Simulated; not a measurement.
Input file:

```yaml
crystal:
  periodic: [false, false, false]
  atoms:
    - {symbol: N, position_ang: [-1.505149, 0.949467, -0.028586]}
    - {symbol: H, position_ang: [-1.505149, 0.949467, -0.028586]}
    - {symbol: H, position_ang: [-1.505149, -0.420665, 0.851673]}
    - {symbol: H, position_ang: [0.130130, -0.018366, -0.028587]}
    - {symbol: N, position_ang: [1.415130, -0.018365, -0.028587]}
basis:
  gaussian: {orbitals: cc-pVDZ}
magnetization: {spin_polarized: false, initial_magnetization: 3}
correlation: {method: mp2, electrons: all}
```

```sh
$ dft run in.yaml --threads 1 --pin off --events-out ev --progress --plain --max-ram 2393MiB
```

(1) One thing in this input was set wrong on purpose, beside settings that are merely unusual. What is the gravest fault, and what does the program do?

Answers

(1) Atoms on top of each other. How the run ends: refused.
```
Error: two nuclei lie on one point
```

The MP2/cc-pVDZ run behind this (5 atoms in its input) lasted 0.03 s of wall time on one thread of Intel Xeon Platinum 8259CL. The host was shared, and the program was a development build.
